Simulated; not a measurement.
A nudged elastic band was laid between two geometries of H₂NNaSi (5 atoms, charge 0, multiplicity 1).

Theory: RKS PBE-D4/def2-SVP.

* movable images: 7
* climbing image: yes
* spring: 5.0 eV/Å²
* optimiser: quadratic models (default)
* start path: through a guess of the saddle point
* force threshold: 0.05 eV/Å
* iteration limit: 60
* end points: relaxed

Initial state:

```xyz
5
Properties=species:S:1:pos:R:3
Na -2.856 0.455 -0.080
N -0.775 0.625 0.131
Si 0.660 -0.106 0.018
H 0.982 -1.540 -0.392
H 1.989 0.566 0.323
```

Final state:

```xyz
5
Properties=species:S:1:pos:R:3
Na -1.793 0.057 -0.121
N 0.221 0.729 0.240
Si 1.043 -0.723 -0.138
H -0.340 -1.546 -0.495
H 0.868 1.483 0.514
```

(1) What changes between the two ends?

(2) Give the energies along the band, and the barrier.

(3) What is the geometry of the highest image?

Answers

(1) Bonds broken: Si3–H5. Bonds formed: Na1–H4, N2–H5.

(2) The forces met the threshold. The highest image is number 3 of 0 to 8, 184.0 kJ/mol above the first end and 287.6 kJ/mol above the last; the last end lies 103.6 kJ/mol below the first. Neighbouring images differ by up to 1.5 eV, so the band resolves the path poorly. A vibrational analysis at the climbing image gives 2 clearly imaginary modes (1353i, 134i cm⁻¹): a point of higher order, so a lower path passes nearby. The orbitals stay closed-shell, which can raise the energy where a bond breaks towards radicals; this wasn't checked here.

```csv
image,path coordinate (Å),energy (kJ/mol),Si3–H5 (Å),Na1–H4 (Å),N2–H5 (Å)
0,0.00,0.0,1.52,4.34,2.77
1,0.60,0.8,1.52,4.74,2.79
2,1.19,70.2,1.50,4.71,2.29
3,1.79,184.0,1.54,4.63,1.68
4,2.31,36.2,1.74,4.51,1.13
5,2.83,-58.8,2.10,4.10,1.04
6,3.35,-76.6,2.26,3.47,1.03
7,3.86,-89.9,2.29,2.85,1.03
8,4.38,-103.6,2.31,2.20,1.03
```

(3) 
```xyz
5
Properties=species:S:1:pos:R:3:forces:R:3
Na -2.607 0.779 0.037 0.00 0.00 0.00
N -0.493 0.442 0.096 -0.01 0.01 0.00
Si 0.936 -0.396 -0.049 0.01 0.00 0.00
H 1.137 -1.899 -0.489 0.00 0.00 0.00
H 1.028 1.074 0.404 0.00 0.00 0.00
```

The run took 5.7 min on 1 CPU thread of a shared host.
